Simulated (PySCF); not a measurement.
# H2P (SMILES [PH2]) at RPA/6-31G

Aim: the energy change on altering one bond length of H2P at RPA/6-31G, from 2 runs. Input form: a Python script.

Program for the calculation: PySCF 2.14.0.

### Step 1. The molecule

H2P has 3 atoms, charge 0, and is taken as a doublet. As SMILES, `[PH2]`. Geometry: a GFN2-xTB relaxation, a rough one for these elements and not checked as a minimum.

Bond lengths: P1–H2 1.392 Å, P1–H3 1.392 Å. Angles: H2–P1–H3 91.4°.

### Step 2. A single-point energy at RPA/6-31G

The input, run.py:

```python
from pyscf import gto
from pyscf.gw.urpa import URPA

mol = gto.M(
    atom='P 0.514470 -0.302750 0.252680; H 0.111510 1.027360 0.172420; H -0.625980 -0.724620 -0.425100',
    max_memory=1860,
    basis='6-31g',
    verbose=3,
    spin=1,
)

hf = mol.UHF()
hf.conv_tol = 1e-10
hf.kernel()
if not hf.converged:
    hf = hf.newton().run(hf.mo_coeff, hf.mo_occ)

rpa = URPA(hf, frozen=5)
rpa.kernel()
e_exx = hf.e_tot
e_final = e_exx + rpa.e_corr
print(f'total energy: {e_final:.8f} hartree')
```

On the command line:

```console
OMP_NUM_THREADS=1 python run.py
```

Output:

```text
converged SCF energy = -341.809554959783  <S^2> = 0.75716321  2S+1 = 2.0071504
E(URPA) = -341.886686560595  E_corr = -0.0687998368098526  E_hf = -341.817886723785
total energy: -341.87835480 hartree
```

Wall time 0.64 s (1 thread of Intel Xeon Platinum 8488C (Sapphire Rapids), shared host); peak memory 0.12 GiB.

### Step 3. The distorted shape

The input, job.py:

```python
from pyscf import gto
from pyscf.gw.urpa import URPA

mol = gto.M(
    atom=[
    ('P', (1.084717, -0.091807, 0.591583)),
    ('H', (0.681757, 1.238303, 0.511323)),
    ('H', (-0.625980, -0.724620, -0.425100)),
],
    basis='6-31g',
    spin=1,
    max_memory=1860,
    verbose=3,
)

mf = mol.UHF()
mf.conv_tol = 1e-10
mf.kernel()
if not mf.converged:
    mf = mf.newton().run(mf.mo_coeff, mf.mo_occ)

rpa = URPA(mf, frozen=5)
rpa.kernel()
e_exx = mf.e_tot
e_final = e_exx + rpa.e_corr
print(f'total energy: {e_final:.8f} hartree')
```

On the command line:

```console
OMP_NUM_THREADS=1 python job.py
```

Output:

```text
converged SCF energy = -341.742010313717  <S^2> = 0.80504083  2S+1 = 2.0543036
E(URPA) = -341.827304359044  E_corr = -0.0769241885296802  E_hf = -341.750380170515
total energy: -341.81893450 hartree
```

Run time: 0.68 s. Hardware: 1 thread of Intel Xeon Platinum 8488C (Sapphire Rapids), shared host; peak memory 0.12 GiB.

### Step 4. Outcome

At RPA/6-31G, 5 core orbitals frozen:

```
                                                                   quantity          value
                                                  first shape: total energy  -341.87835 Eh
                          first shape: dipole moment (Hartree–Fock density)         1.25 D
    first shape: HOMO energy (Hartree–Fock orbitals) (highest over α and β)      -10.28 eV
     first shape: LUMO energy (Hartree–Fock orbitals) (lowest over α and β)        0.83 eV
                              first shape: RPA correlation energy (valence)      -68.8 mEh
                                                          first shape: ⟨S²⟩          0.757
                                              distorted shape: total energy  -341.81893 Eh
                      distorted shape: dipole moment (Hartree–Fock density)         1.10 D
distorted shape: HOMO energy (Hartree–Fock orbitals) (highest over α and β)      -10.09 eV
 distorted shape: LUMO energy (Hartree–Fock orbitals) (lowest over α and β)        0.50 eV
                          distorted shape: RPA correlation energy (valence)      -76.9 mEh
                                                      distorted shape: ⟨S²⟩          0.805
          energy change with the P1–H3 bond stretched from 1.392 to 2.088 Å       1.617 eV
```

What this shows: With the P1–H3 bond stretched from 1.392 to 2.088 Å the energy rises by 1.62 eV (156 kJ/mol). The first shape isn't relaxed at this level, so the change isn't measured from a minimum. Mulliken charges (distorted shape) of the mean-field density run from -0.10 on H2 to +0.16 on P1.
